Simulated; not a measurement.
**Lattice constants (Å) in related cells**

A. Mo (bcc, Im-3m)
B. W (bcc, Im-3m)

Plane-wave PAW calculations with the program, its PAW set soft_1. Each column's cells are at rest at that level. No structure search was made; lower ones may exist. Distinct lengths of the conventional cell; for sheets those of the run's cell.

```csv
cell,PBE,r2SCAN (own geometry)
A,3.161,3.151
B,3.184,3.169
```

With PBE the first length of B exceeds that of A by 0.023 Å. With r2SCAN (own geometry) the first length of B exceeds that of A by 0.018 Å.
